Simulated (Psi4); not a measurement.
# C2F4 (tetrafluoroethylene) at TPSS/3-21G

What is the vertical ionisation energy of C2F4 (tetrafluoroethylene) at TPSS/3-21G? Input form: a Python script.

Program for the calculation: Psi4 1.11.

**1. The structure to begin with**

The species is C2F4 (6 atoms), meant as a singlet with charge 0. As SMILES, `FC(F)=C(F)F`. The coordinates come from a PBE0-D4/def2-TZVP relaxation.

Bond lengths: F1–C2 1.310 Å, C2–F3 1.310 Å, C2–C4 1.320 Å, C4–F5 1.310 Å, C4–F6 1.310 Å. Angles: F1–C2–F3 113.3°, F1–C2–C4 123.4°, F3–C2–C4 123.4°, C2–C4–F5 123.4°, C2–C4–F6 123.4°, F5–C4–F6 113.3°.

**2. A single-point energy at TPSS/3-21G**

File run.py:

```python
import psi4

psi4.set_memory('1600 MB')
psi4.set_num_threads(1)
psi4.core.set_output_file('output.dat', False)

m = psi4.geometry("""
0 1
F      1.169200    -1.134500    -0.708000
C      0.202500    -0.640200     0.025700
F     -0.337500    -1.520600     0.832300
C     -0.188400     0.618800    -0.041100
F      0.351500     1.499300    -0.847600
F     -1.155200     1.113100     0.692600
symmetry c1
""")

psi4.set_options({
    'basis': '3-21G',
    'puream': True,
    'scf_type': 'pk',
    'dft_radial_points': 99,
    'dft_spherical_points': 590,
})

energy_value = psi4.energy('tpss', molecule=m)
print(f'total energy {energy_value:.8f} hartree = {energy_value * 27.211386:.5f} eV')
for k, v in sorted(psi4.core.scalar_variables().items()):
    print(f'{k:45s} {v:18.10f}')
```

Command:

```bash
python run.py
```

output.dat:

```text
[...]
  Running in c1 symmetry.
[...]
  Nuclear repulsion =  245.555220689731556
[...]
  Multiplicity = 1
[...]
  Nalpha       = 24
  Nbeta        = 24
[...]
    Number of basis functions: 54
[...]
   @RKS iter   1:  -472.92935172040455    2.72654e-05   5.53104e-03 DIIS/ADIIS
[...]
   @RKS iter   7:  -472.95637105866780   -1.73338e-09   3.55667e-07 DIIS
[...]
    Orbital Energies [Eh]
    ---------------------
    Doubly Occupied:
       1A    -24.350507     2A    -24.349468     3A    -24.349380
       4A    -24.348878     5A    -10.112729     6A    -10.111307
       7A     -1.235067     8A     -1.220050     9A     -1.174446
      10A     -1.163029    11A     -0.752800    12A     -0.581528
      13A     -0.547184    14A     -0.539918    15A     -0.498444
      16A     -0.492417    17A     -0.442676    18A     -0.410322
      19A     -0.376561    20A     -0.374413    21A     -0.374007
      22A     -0.371130    23A     -0.355653    24A     -0.203761
[...]
  @RKS Final Energy:  -472.95637105866780
   => Energetics <=
    Nuclear Repulsion Energy =            245.5552206897315557
    One-Electron Energy =               -1143.6069811704994663
    Two-Electron Energy =                 477.7059137646484714
    DFT Exchange-Correlation Energy =     -52.6105243425483451
    Empirical Dispersion Energy =           0.0000000000000000
    VV10 Nonlocal Energy =                  0.0000000000000000
    Total Energy =                       -472.9563710586677985
[...]
 Multipole Moments:
 ------------------------------------------------------------------------------------
     Multipole            Electronic (a.u.)      Nuclear  (a.u.)        Total (a.u.)
 ------------------------------------------------------------------------------------
 L = 1.  Multiply by 2.5417464519 to convert [e a0] to [Debye]
 Dipole X            :          0.0001054            0.0000453            0.0001507
 Dipole Y            :         -0.0000442           -0.0000226           -0.0000669
 Dipole Z            :         -0.0000895           -0.0000226           -0.0001122
 Magnitude           :                                                    0.0001994
[...]
```

Standard output:

```text
total energy -472.95637106 hartree = -12869.79837 eV
CURRENT ENERGY                                   -472.9563710587
CURRENT REFERENCE ENERGY                         -472.9563710587
DD SOLVATION ENERGY                                 0.0000000000
DFT FUNCTIONAL TOTAL ENERGY                      -472.9563710587
DFT TOTAL ENERGY                                 -472.9563710587
DFT VV10 ENERGY                                     0.0000000000
DFT XC ENERGY                                     -52.6105243425
GRID ELECTRONS ALPHA                               24.0000007727
GRID ELECTRONS BETA                                24.0000007727
GRID ELECTRONS TOTAL                               48.0000015454
NUCLEAR REPULSION ENERGY                          245.5552206897
ONE-ELECTRON ENERGY                             -1143.6069811705
PCM POLARIZATION ENERGY                             0.0000000000
PE ENERGY                                           0.0000000000
SCF ITERATION ENERGY                             -472.9563710587
SCF ITERATIONS                                      7.0000000000
SCF TOTAL ENERGY                                 -472.9563710587
TWO-ELECTRON ENERGY                               477.7059137646
XC GRID RADIAL POINTS                              99.0000000000
XC GRID SPHERICAL POINTS                          590.0000000000
XC GRID TOTAL POINTS                           329045.0000000000
```

Wall time 14 s (1 thread of Intel Xeon Platinum 8223CL at 3.00GHz (Skylake/Cascade Lake), shared host); peak memory 1.2 GiB.

**3. The doublet cation, same level**

File c2f4.py:

```python
import psi4

psi4.set_memory(1600000000)
psi4.set_num_threads(1)
psi4.set_output_file('output.dat', False)

m = psi4.geometry("""
1 2
F      1.169200    -1.134500    -0.708000
C      0.202500    -0.640200     0.025700
F     -0.337500    -1.520600     0.832300
C     -0.188400     0.618800    -0.041100
F      0.351500     1.499300    -0.847600
F     -1.155200     1.113100     0.692600
units angstrom
symmetry c1
""")

psi4.set_options({
    'basis': '3-21G',
    'reference': 'uks',
    'puream': True,
    'scf_type': 'pk',
    'dft_radial_points': 99,
    'dft_spherical_points': 590,
    'maxiter': 100,
})

energy_value = psi4.energy('tpss')
print(f'total energy {energy_value:.8f} hartree = {energy_value * 27.211386:.5f} eV')
```

Command:

```bash
python c2f4.py
```

output.dat:

```text
[...]
  Running in c1 symmetry.
[...]
  Nuclear repulsion =  245.555220689731556
[...]
  Multiplicity = 2
[...]
  Nalpha       = 24
  Nbeta        = 23
[...]
    Number of basis functions: 54
[...]
   @UKS iter   1:  -472.58933859082828    3.40040e-01   3.46069e-03 DIIS/ADIIS
[...]
   @UKS iter   8:  -472.60468173038248   -1.54056e-08   3.16417e-07 DIIS
[...]
   @S^2 Observed:                7.509691351E-01
[...]
    Orbital Energies [Eh]
    ---------------------
    Alpha Occupied:
       1A    -24.675353     2A    -24.674311     3A    -24.674222
       4A    -24.673722     5A    -10.467641     6A    -10.466168
       7A     -1.550101     8A     -1.533065     9A     -1.486800
      10A     -1.474848    11A     -1.098569    12A     -0.882738
      13A     -0.851226    14A     -0.844442    15A     -0.821918
      16A     -0.792335    17A     -0.755158    18A     -0.706399
      19A     -0.685654    20A     -0.683611    21A     -0.672770
      22A     -0.670420    23A     -0.652711    24A     -0.536097
    Alpha Virtual:
      25A     -0.329482    26A     -0.268384    27A     -0.216605
[...]
  @UKS Final Energy:  -472.60468173038248
   => Energetics <=
    Nuclear Repulsion Energy =            245.5552206897315557
    One-Electron Energy =               -1128.8076793385273504
    Two-Electron Energy =                 462.7160204060714932
    DFT Exchange-Correlation Energy =     -52.0682434876581652
    Empirical Dispersion Energy =           0.0000000000000000
    VV10 Nonlocal Energy =                  0.0000000000000000
    Total Energy =                       -472.6046817303824810
  UHF NO Occupations:
  HONO-2 :   22  A 1.9998826
  HONO-1 :   23  A 1.9998331
[...]
 Multipole Moments:
 ------------------------------------------------------------------------------------
     Multipole            Electronic (a.u.)      Nuclear  (a.u.)        Total (a.u.)
 ------------------------------------------------------------------------------------
 L = 1.  Multiply by 2.5417464519 to convert [e a0] to [Debye]
 Dipole X            :          0.0000979            0.0000453            0.0001432
 Dipole Y            :         -0.0000179           -0.0000226           -0.0000405
 Dipole Z            :         -0.0000811           -0.0000226           -0.0001038
 Magnitude           :                                                    0.0001814
[...]
```

Standard output:

```text
total energy -472.60468173 hartree = -12860.22842 eV
```

Wall time 25 s (1 thread of Intel Xeon Platinum 8223CL at 3.00GHz (Skylake/Cascade Lake), shared host); peak memory 1.2 GiB.

**4. Results**

Level: TPSS/3-21G.

| quantity | value |
| --- | --- |
| singlet C2F4: total energy | -472.95637 Eh |
| singlet C2F4: dipole moment | 0.00 D |
| singlet C2F4: HOMO energy | -5.54 eV |
| singlet C2F4: LUMO energy | 0.34 eV |
| singlet C2F4: HOMO–LUMO gap | 5.88 eV |
| doublet cation: total energy | -472.60468 Eh |
| doublet cation: HOMO energy (highest over α and β) | -14.59 eV |
| doublet cation: LUMO energy (lowest over α and β) | -13.57 eV |
| doublet cation: ⟨S²⟩ | 0.751 |
| vertical ionisation energy (to the doublet cation) | 9.570 eV |

In words: Removing an electron at fixed nuclei costs 9.57 eV (923 kJ/mol). −ε(HOMO) before ionisation, 5.54 eV, is 4.03 eV below this ionisation energy.
